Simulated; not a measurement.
```xyz
12

C     1.127   -0.424   -1.658
N     0.745   -0.772   -0.512
C     0.148    0.197    0.352
C    -1.289   -0.174    0.644
O     0.945    0.255    1.471
F     0.123    1.478   -0.218
H     1.571   -1.180   -2.304
H     1.040    0.594   -2.043
H    -1.725    0.558    1.328
H    -1.321   -1.164    1.096
H    -1.870   -0.179   -0.278
H     0.506    0.812    2.121
```

Charge 0, multiplicity 1.

Q: List the ωB97M-V/def2-TZVPP orbital energies in eV. (An estimate is asked.)

A: the program gave: Occupied: -677.25, -526.66, -394.95, -285.82, -282.85, -281.55, -36.47, -32.33, -28.88, -24.15, -21.67, -19.10, -18.16, -17.40, -16.61, -15.22, -14.86, -14.10, -13.84, -13.38, -12.54, -11.94, -11.42, -10.30. Lowest empty: 1.53, 2.48, 3.66, 3.95, 4.73, 4.77, 4.92, 5.42.

Wall-clock times of runs on this molecule (12 atoms): B97M-V/def2-TZVPP single point, 6 s; wB97M-V/def2-TZVPP single point, 7 s. They ran on 4 threads (processor not recorded). The program was a development build.
